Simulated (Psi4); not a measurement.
# CH2NO (SMILES C=N[O]), step by step

Wanted: a structure relaxation (UB3LYP-D3(BJ)/6-311G**), then vibrational wavenumbers of CH2NO. 

The results are computed with Psi4 1.11.

### Step 1. Starting point

The species is CH2NO (5 atoms), typed as a doublet with charge 0. SMILES: `C=N[O]`. Geometry: relaxed at GFN2-xTB. The run starts from this shape.

Bond lengths: C1–N2 1.249 Å, N2–O3 1.213 Å, C1–H4 1.088 Å, C1–H5 1.076 Å. Angles: C1–N2–O3 141.9°, N2–C1–H4 123.2°, N2–C1–H5 118.4°, H4–C1–H5 118.4°.

### Step 2. A geometry optimisation at UB3LYP-D3(BJ)/6-311G(d,p) (density fitting) (run 1)

The input, calc.dat:

```
memory 1600 MB

molecule system {
  0 2
  C     -0.360350     0.293030    -0.157290
  N      0.651970    -0.149800     0.425370
  O      1.319840    -1.154690     0.548480
  H     -0.973290    -0.307680    -0.826120
  H     -0.638170     1.319140     0.009570
}

set reference uks
set geom_maxiter 60

opt('b3lyp-d3bj/6-311G**')
print_variables()
```

Command:

```sh
$ psi4 calc.dat calc.out -n 1
```

calc.out:

```text
Psi4 1.11 release

gradient() will perform analytic gradient computation.

   => Loading Basis Set <=

    Name: 6-311G**
    Role: ORBITAL
    Keyword: BASIS

   => B3LYP-D3(BJ): Empirical Dispersion <=

        s6 =       1.000000
        s8 =       1.988900
        a1 =       0.398100
        a2 =       4.421100

         ---------------------------------------------------------
                                   SCF
                              UKS Reference
                        1 Threads,   1525 MiB Core
         ---------------------------------------------------------

  ==> Geometry <==

    Molecular point group: c1
    Full point group: C1

    Geometry (in Angstrom), charge = 0, multiplicity = 2:

[... 160 lines left out ...]
   @DF-UKS iter  12:  -169.23032237997484   -3.50781e-10   7.30206e-08 DIIS
[... 224 lines left out ...]
	   Step    Total Energy     Delta E     Max Force     RMS Force      Max Disp      RMS Disp   ~
[... 174 lines left out ...]
    Nuclear Repulsion Energy =             65.4448930155422062
[... 231 lines left out ...]
   @DF-UKS iter   8:  -169.23235166068213   -7.96035e-09   2.74390e-07 DIIS
[... 159 lines left out ...]
	   Step    Total Energy     Delta E     Max Force     RMS Force      Max Disp      RMS Disp
[... 132 lines left out ...]
    DFT Exchange-Correlation Energy =     -17.4787592198496178
[... 239 lines left out ...]
   @Spin Contamination Metric:   8.650850065E-03
[... 229 lines left out ...]
  "SCF TOTAL ENERGY"                          =>    -169.232358931995
[... 5 lines left out ...]
  Array Variable Map:
  ----------------------------------------------------------------------------
  "-D GRADIENT"                               =>      -0.000038905563 ... -0.000012489212 5 by 3
  "B3LYP-D3(BJ) DISPERSION CORRECTION GRADIENT" =>      -0.000038905563 ... -0.000012489212 5 by 3
  "CURRENT DIPOLE"                            =>      -0.640152498545 ... -0.303542863710 1 by 3
  "CURRENT GRADIENT"                          =>      -0.000330295252 ... -0.000061672176 5 by 3
  "DFT TOTAL GRADIENT"                        =>      -0.000330295252 ... -0.000061672176 5 by 3
  "DISPERSION CORRECTION GRADIENT"            =>      -0.000038905563 ... -0.000012489212 5 by 3
  "SCF DIPOLE"                                =>      -0.640152498545 ... -0.303542863710 1 by 3
  "SCF TOTAL ENERGIES"                        =>    -169.231813602438 ... -169.232358931995 1 by 10
  "SCF TOTAL GRADIENT"                        =>      -0.000330295252 ... -0.000061672176 5 by 3

    Psi4 run time: 0:00:29.67

[set-up sections that repeat, and orbital energies of the middle runs, are left out above]
```

On the terminal:

```text
Optimizer: Optimization complete!
```

Wall time 31 s (1 thread of Intel Xeon at 2.80GHz (Skylake/Cascade Lake), shared host); peak memory 0.43 GiB.

Steps, from the record of the run:

```
step  energy from the first frame kept (eV)  largest force (eV/Å)
   0                                 0.0000                1.8171
   1                                -0.0434                0.6646
   2                                -0.0552                0.1529
   3                                -0.0554                0.0511
   4                                -0.0554                0.0188
```

After the run. Bond lengths: C1–N2 1.279 Å, N2–O3 1.219 Å, C1–H4 1.087 Å, C1–H5 1.079 Å. Angles: C1–N2–O3 135.0°, N2–C1–H4 120.6°, N2–C1–H5 117.6°, H4–C1–H5 121.8°.

### Step 3. The harmonic vibrations at UB3LYP-D3(BJ)/6-311G(d,p) (density fitting) (run 2)

The input, calc.py:

```python
import psi4

psi4.set_memory('1600 MB')
psi4.set_num_threads(1)
psi4.core.set_output_file('ch2no.out', False)

geom = psi4.geometry("""
0 2
C     -0.67103041     0.57212403    -0.28276728
N      1.29717037    -0.23089997     0.86904536
O      2.42394036    -2.23716739     0.96589382
H     -1.73794332    -0.67212834    -1.51999932
H     -1.21634301     2.51446769     0.01879144
units au
""")

psi4.set_options({
    'basis': '6-311G**',
    'reference': 'uks',
    't': 600.0,
    'rotational_symmetry_number': 1,
})

e_tot, wfn = psi4.frequencies('B3LYP-D3BJ2B', molecule=geom, return_wfn=True)
print('E =', round(e_tot, 9))
print('wavenumbers / cm^-1:', wfn.frequencies().np.round(1))
for k in ('ZPVE', 'ENTHALPY', 'GIBBS FREE ENERGY'):
    print(f'{k}: {psi4.variable(k):.8f} Eh')
for k, v in sorted(psi4.core.scalar_variables().items()):
    print(f'{k:45s} {v:18.10f}')
```

Command:

```sh
$ python calc.py
```

ch2no.out:

```text
Psi4 1.11 release

gradient() will perform analytic gradient computation.

   => Loading Basis Set <=

    Name: 6-311G**
    Role: ORBITAL
    Keyword: BASIS

   => B3LYP-D3(BJ): Empirical Dispersion <=

        s6 =       1.000000
        s8 =       1.988900
        a1 =       0.398100
        a2 =       4.421100

         ---------------------------------------------------------
                                   SCF
                              UKS Reference
                        1 Threads,   1525 MiB Core
         ---------------------------------------------------------

  ==> Geometry <==

    Molecular point group: c1
    Full point group: C1

    Geometry (in Bohr), charge = 0, multiplicity = 2:

[... 647 lines left out ...]
   @DF-UKS iter SAD:  -168.82454998220118   -1.68825e+02   0.00000e+00
[... 651 lines left out ...]
   @DF-UKS iter  10:  -169.23235835946596   -4.73635e-07   2.49907e-06 DIIS
[... 644 lines left out ...]
    Final Occupation by Irrep:
[... 683 lines left out ...]
 Dipole Y            :         -1.1320322            1.5922292            0.4601970
[... 772 lines left out ...]
   @DF-UKS iter   6:  -169.23232234060433   -6.33557e-04   5.34157e-05 DIIS
[... 659 lines left out ...]
   @Spin Contamination Metric:   8.652450120E-03
[... 661 lines left out ...]
    DFT Exchange-Correlation Energy =     -17.4776894596834360
[... 835 lines left out ...]
    Translational S                         40.746 [cal/(mol K)]      170.481 [J/(mol K)]       0.06493292 [mEh/K] (mol. weight = 44.0136 [u], P = 101325.00 [Pa])
[... 49 lines left out ...]
  Gibbs free energy, G = H - T * S
    Electronic contrib to G beyond E_e      -0.826 [kcal/mol]       -3.458 [kJ/mol]      -0.00131704 [Eh]
    Translational contrib to G             -21.467 [kcal/mol]      -89.817 [kJ/mol]      -0.03420954 [Eh]
    Rotational contrib to G                -11.773 [kcal/mol]      -49.260 [kJ/mol]      -0.01876209 [Eh]
    Vibrational contrib to G                18.802 [kcal/mol]       78.669 [kJ/mol]       0.02996344 [Eh]
  Correction G                             -15.264 [kcal/mol]      -63.866 [kJ/mol]      -0.02432523 [Eh]
  Total G, Gibbs energy at  600.00 [K]                                                 -169.25668416 [Eh]
  *** Absolute Gibbs energy, not a free energy of formation ***

[set-up sections that repeat, and orbital energies of the middle runs, are left out above]
```

The script printed:

```text
Warning: used thermodynamics relations inappropriate for low-frequency modes: ['459.9666']
E = -169.232358932
wavenumbers / cm^-1: [ 460.   697.9  813.8 1129.4 1250.9 1488.5 1722.8 3109.1 3255.8]
ZPVE: 0.03173070 Eh
ENTHALPY: -169.18963336 Eh
GIBBS FREE ENERGY: -169.25668416 Eh
B3LYP-D3(BJ) DISPERSION CORRECTION ENERGY          -0.0034598721
CURRENT ENERGY                                   -169.2323589318
CURRENT REFERENCE ENERGY                         -169.2323589318
DD SOLVATION ENERGY                                 0.0000000000
DFT FUNCTIONAL TOTAL ENERGY                      -169.2288990597
DFT TOTAL ENERGY                                 -169.2323589318
DFT VV10 ENERGY                                     0.0000000000
DFT XC ENERGY                                     -17.4785349057
DISPERSION CORRECTION ENERGY                       -0.0034598721
ENTHALPY                                         -169.1896333559
ENTHALPY CORRECTION                                 0.0427255760
FINDIF NUMBER                                      25.0000000000
GIBBS FREE ENERGY                                -169.2566841572
GIBBS FREE ENERGY CORRECTION                       -0.0243252254
GRID ELECTRONS ALPHA                               11.9999995478
GRID ELECTRONS BETA                                10.9999999945
GRID ELECTRONS TOTAL                               22.9999995422
NUCLEAR REPULSION ENERGY                           65.3575977806
ONE-ELECTRON ENERGY                              -358.9949243140
PCM POLARIZATION ENERGY                             0.0000000000
PE ENERGY                                           0.0000000000
SCF ITERATION ENERGY                             -169.2323589318
SCF ITERATIONS                                     14.0000000000
SCF TOTAL ENERGY                                 -169.2323589318
THERMAL ENERGY                                   -169.1915334422
THERMAL ENERGY CORRECTION                           0.0408254897
TWO-ELECTRON ENERGY                               141.8869623793
ZERO K ENTHALPY                                  -169.2006282316
ZPVE                                                0.0317307002
```

Run time: 2.7 min. Hardware: 1 thread of Intel Xeon at 2.80GHz (Skylake/Cascade Lake), shared host; peak memory 0.42 GiB.

### Step 4. Summary of results

| quantity | value |
| --- | --- |
| run 1, UB3LYP-D3(BJ)/6-311G**: total energy at the end | -169.23236 Eh |
| run 1, UB3LYP-D3(BJ)/6-311G**: dipole moment | 2.15 D |
| run 1, UB3LYP-D3(BJ)/6-311G**: HOMO energy (highest over α and β) | -7.25 eV |
| run 1, UB3LYP-D3(BJ)/6-311G**: LUMO energy (lowest over α and β) | -3.11 eV |
| run 1, UB3LYP-D3(BJ)/6-311G**: dispersion energy | -9.08 kJ/mol |
| run 1, UB3LYP-D3(BJ)/6-311G**: ⟨S²⟩ | 0.759 |
| run 2, UB3LYP-D3(BJ)/6-311G**: lowest harmonic wavenumber | 460 cm⁻¹ |
| run 2, UB3LYP-D3(BJ)/6-311G**: highest harmonic wavenumber | 3256 cm⁻¹ |
| run 2, UB3LYP-D3(BJ)/6-311G**: zero-point energy | 83.3 kJ/mol |
| run 2, UB3LYP-D3(BJ)/6-311G**: ideal-gas entropy at 600 K (symmetry number 1 as used) | 70.1 cal/(mol K) |

In words: The optimisation (run 1, UB3LYP-D3(BJ)/6-311G**) took 5 steps and changed the energy by -0.055 eV. All 9 modes are real, so the shape is a minimum at this level.
